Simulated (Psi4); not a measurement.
# [C2H2F2]+ (SMILES [CH2+][C](F)F): U-wB97M-V/6-311+G(d,p) (sweep point 3)

What is the vertical ionisation energy of [C2H2F2]+ at U-wB97M-V/6-311+G** (sweep point 3)? 

Program for the calculation: Psi4 1.11.

4 further runs of the same task are left out: 4 set aside as unsound or not needed.

## Step 1: The molecule

[C2H2F2]+ has 6 atoms, charge +1, and is taken as a doublet. As SMILES, `[CH2+][C](F)F`. The coordinates come from a GFN2-xTB relaxation. This is one conformer, not always the lowest.

Bond lengths: C1–C2 1.388 Å, C2–F3 1.276 Å, C2–F4 1.276 Å, C1–H5 1.090 Å, C1–H6 1.090 Å. Angles: C1–C2–F3 123.4°, C1–C2–F4 123.5°, F3–C2–F4 113.1°, C2–C1–H5 120.5°, C2–C1–H6 120.4°, H5–C1–H6 119.1°.

## Step 2: A single-point energy at U-wB97M-V/6-311+G(d,p) (sweep point 3)

Input file input.inp:

```
memory 1600 mb

molecule {
  1 2
  C     -0.58815836     1.18652124    -0.47520943
  C      0.50967803    -1.02612129     0.41005167
  F     -0.75912188    -2.88111424     1.28590194
  F      2.88969360    -1.41308050     0.43174573
  H      0.58214903     2.71572541    -1.20447364
  H     -2.63420263     1.41806938    -0.44801627
  units au
  symmetry c1
}

set {
  basis 6-311+G**
  reference uks
  puream true
  scf_type pk
  dft_radial_points 35
  dft_spherical_points 110
  maxiter 150
}

e, wfn = energy('wb97m-v', return_wfn=True)
print_variables()
```

On the command line:

```sh
$ psi4 input.inp input.out -n 1
```

input.out:

```text
[...]
  Running in c1 symmetry.
[...]
  Nuclear repulsion =  118.497687052403251
[...]
  Multiplicity = 2
[...]
  Nalpha       = 16
  Nbeta        = 15
[...]
    Number of basis functions: 100
[...]
   @UKS iter   1:  -276.62198259448866   -6.29347e-02   4.11355e-03 ADIIS/DIIS
[...]
   @UKS iter   9:  -276.69730736982120   -4.31323e-08   5.37374e-07 DIIS
[...]
   @S^2 Observed:                7.521442094E-01
[...]
    Orbital Energies [Eh]
    ---------------------
    Alpha Occupied:
       1A    -25.256385     2A    -25.256232     3A    -10.875833
       4A    -10.704277     5A     -1.755317     6A     -1.688104
       7A     -1.230781     8A     -1.069031     9A     -1.006286
      10A     -0.963321    11A     -0.949724    12A     -0.864619
      13A     -0.854783    14A     -0.840935    15A     -0.816168
      16A     -0.688218
    Alpha Virtual:
      17A     -0.224309    18A     -0.141523    19A     -0.094907
      20A     -0.091970    21A     -0.084860    22A     -0.077607
      23A     -0.051576    24A     -0.034166    25A     -0.021929
[...]
  @UKS Final Energy:  -276.69730736982120
   => Energetics <=
    Nuclear Repulsion Energy =            118.4976870524032506
    One-Electron Energy =                -606.9544146674422791
    Two-Electron Energy =                 234.9951329738997288
    DFT Exchange-Correlation Energy =     -23.3639572712859227
    Empirical Dispersion Energy =           0.0000000000000000
    VV10 Nonlocal Energy =                  0.1282445426040496
    Total Energy =                       -276.6973073698212033
[...]
 Multipole Moments:
 ------------------------------------------------------------------------------------
     Multipole            Electronic (a.u.)      Nuclear  (a.u.)        Total (a.u.)
 ------------------------------------------------------------------------------------
 L = 1.  Multiply by 2.5417464519 to convert [e a0] to [Debye]
 Dipole X            :          1.3555931           -2.0779374           -0.7223443
 Dipole Y            :         -2.7296721            4.1870476            1.4573754
 Dipole Z            :          1.0913404           -1.6742951           -0.5829547
 Magnitude           :                                                    1.7278775
[...]
```

It took 43 s on 1 thread of Intel Xeon 6975P-C (Granite Rapids), shared host; peak memory 0.63 GiB.

## Step 3: Singlet [C2H2F2]2+ at the same level

Input file input.inp:

```
memory 1600 MB

molecule molecule1 {
  2 1
  C     -0.58815836     1.18652124    -0.47520943
  C      0.50967803    -1.02612129     0.41005167
  F     -0.75912188    -2.88111424     1.28590194
  F      2.88969360    -1.41308050     0.43174573
  H      0.58214903     2.71572541    -1.20447364
  H     -2.63420263     1.41806938    -0.44801627
  units bohr
  symmetry c1
}

set {
  basis 6-311+G**
  reference rks
  puream true
  scf_type pk
  dft_radial_points 35
  dft_spherical_points 110
}

energy('wb97m-v')
```

On the command line:

```sh
$ psi4 input.inp input.out -n 1
```

input.out:

```text
[...]
  Running in c1 symmetry.
[...]
  Nuclear repulsion =  118.497687052403251
[...]
  Multiplicity = 1
[...]
  Nalpha       = 15
  Nbeta        = 15
[...]
    Number of basis functions: 100
[...]
   @RKS iter   1:  -275.89614856206396    6.62899e-01   4.24371e-03 ADIIS/DIIS
[...]
   @RKS iter   9:  -275.98890676442960   -2.00902e-08   4.16495e-07 DIIS
[...]
    Orbital Energies [Eh]
    ---------------------
    Doubly Occupied:
       1A    -25.558221     2A    -25.558110     3A    -11.202320
       4A    -11.097081     5A     -2.041647     6A     -1.973282
       7A     -1.559950     8A     -1.353106     9A     -1.291776
      10A     -1.259315    11A     -1.236105    12A     -1.161581
      13A     -1.136015    14A     -1.126741    15A     -1.108960
[...]
  @RKS Final Energy:  -275.98890676442960
   => Energetics <=
    Nuclear Repulsion Energy =            118.4976870524032506
    One-Electron Energy =                -597.1332944776581826
    Two-Electron Energy =                 225.6678110862002029
    DFT Exchange-Correlation Energy =     -23.1465682377762576
    Empirical Dispersion Energy =           0.0000000000000000
    VV10 Nonlocal Energy =                  0.1254578124013985
    Total Energy =                       -275.9889067644296006
[...]
 Multipole Moments:
 ------------------------------------------------------------------------------------
     Multipole            Electronic (a.u.)      Nuclear  (a.u.)        Total (a.u.)
 ------------------------------------------------------------------------------------
 L = 1.  Multiply by 2.5417464519 to convert [e a0] to [Debye]
 Dipole X            :          0.7429139           -2.0779374           -1.3350235
 Dipole Y            :         -1.4949957            4.1870476            2.6920519
 Dipole Z            :          0.5972011           -1.6742951           -1.0770940
 Magnitude           :                                                    3.1921094
[...]
```

Run time: 40 s. Hardware: 1 thread of Intel Xeon 6975P-C (Granite Rapids), shared host; peak memory 0.63 GiB.

## Step 4: Outcome

At U-wB97M-V/6-311+G** (sweep point 3):

| quantity | value |
| --- | --- |
| doublet [C2H2F2]+: total energy | -276.69731 Eh |
| doublet [C2H2F2]+: HOMO energy (highest over α and β) | -18.73 eV |
| doublet [C2H2F2]+: LUMO energy (lowest over α and β) | -10.24 eV |
| doublet [C2H2F2]+: ⟨S²⟩ | 0.752 |
| singlet [C2H2F2]2+: total energy | -275.98891 Eh |
| singlet [C2H2F2]2+: HOMO energy | -30.18 eV |
| singlet [C2H2F2]2+: LUMO energy | -19.77 eV |
| singlet [C2H2F2]2+: HOMO–LUMO gap | 10.41 eV |
| vertical ionisation energy (to the singlet dication) | 19.277 eV |

What this shows: The vertical ionisation energy comes to 19.28 eV (445 kcal/mol). Only the singlet of the ionised species was computed; a triplet could lie lower.
